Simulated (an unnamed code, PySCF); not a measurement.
Energy of full hydrogenation, enthalpy at 298 K: 5 cases among fluorocarbons and fluorinated organics, in kcal/mol, species as SMILES. Each species takes up H2 until only one-heavy-atom hydrides (CH4, NH3, H2O, HF, SiH4 and the like) are left. Terms: LANL2DZ all-electron up to Ne; dispersion terms only where a functional's name holds one; non-relativistic; valence correlation only; spin-orbit terms left out. CBS marks a two-point X^-3 extrapolation of the correlation energy; Hartree-Fock from the larger set. The bracket is a focal-point correction in the basis named. First-principles rows: single points at B3LYP-D3(BJ) geometries (unnamed code), with unscaled harmonic terms from B3LYP/6-31G* (unnamed code) at its own minima.

Coupled cluster (unnamed code) is a level with limits of its own, used here on species with T1 under 0.025 (0.045 for open shells) and stable references: (a) RI-MP2/CBS(aug-cc-pVTZ,aug-cc-pVQZ)+[CCSD(T)-MP2]/aug-cc-pVTZ; (b) RI-MP2/CBS(cc-pVTZ,cc-pVQZ)+[CCSD(T)-MP2]/cc-pVTZ; (c) CCSD(T)/CBS(cc-pVTZ,cc-pVQZ).

| species | atoms | coupled cluster | difference of HF/3-21G (unnamed code) | difference of BP86/def2-SVP (PySCF) | difference of MP2/STO-3G (unnamed code) | difference of MP2/LANL2DZ (unnamed code) | difference of B3LYP/def2-TZVPD (unnamed code) | difference of PBE0/def2-TZVPD (unnamed code) |
|---|---|---|---|---|---|---|---|---|
| C(/F)=C\F | 6 | -93.1 (a) | 13.3 | 20.7 | 51.7 | -0.6 | 5.9 | -0.5 |
| FC(F)(F)C=O [2,2,2-trifluoroacetaldehyde] | 7 | -105.0 (a) | 29.4 | 41.3 | 107.8 | -12.4 | 6.5 | 0.3 |
| FC1(OC=C1)F [2,2-difluorooxete] | 8 | -149.0 (a) | 2.3 | 32.3 | 84.9 | -15.8 | 2.5 | -1.7 |
| FCC(F)(F)F [1,1,1,2-tetrafluoroethane] | 8 | -79.2 (c) | 40.1 | 38.1 | 103.0 | -18.1 | 4.0 | 2.2 |
| F[C@H]1[C@H](C=O)C1 [cis-(1S,2R)-2-fluorocyclopropane-1-carbaldehyde] | 11 | -137.2 (b) | -14.9 | 22.7 | 47.1 | 1.1 | 2.3 | -1.4 |

```
level                      cases  mean signed difference  mean absolute difference  median absolute difference  largest absolute difference
-------------------------  -----  ----------------------  ------------------------  --------------------------  ---------------------------
HF/3-21G (unnamed code)              5                   14.04                     20.00                       14.90                         40.1
BP86/def2-SVP (PySCF)          5                   31.02                     31.02                       32.30                         41.3
MP2/STO-3G (unnamed code)            5                   78.90                     78.90                       84.90                        107.8
MP2/LANL2DZ (unnamed code)           5                   -9.16                      9.60                       12.40                         18.1
B3LYP/def2-TZVPD (unnamed code)      5                    4.24                      4.24                        4.00                          6.5
PBE0/def2-TZVPD (unnamed code)       5                   -0.22                      1.22                        1.40                          2.2
```

HF/3-21G lies above in 4 of 5 cases and within 2 kcal/mol in 0; mean signed difference 14.04 kcal/mol, mean absolute 20.00 kcal/mol (21.35 over the 2 cases of up to 7 atoms, 19.10 over the larger). These figures hold for the species listed.

How the rows were picked: cases drawn at random among the computed members of the class with clean coupled-cluster diagnostics. The batch they came from held 13 cases of this property in the class: 8 with a tabulated value, 5 with clean coupled cluster alone, 0 with neither, which enter no statistics. The levels are drawn from those run on every case listed, the commonest habits more often. No case is left out for the size of its miss. Left out are saddle points of the reference geometry, anions that the best level run finds unbound, excited spin states, species near biochemistry, 298 K rows of species without real B3LYP wavenumbers, cases with under five habitual levels, runs that failed or that the program found above a lower state of the same kind, table entries that another table contradicts, and a share of species set aside by lot.
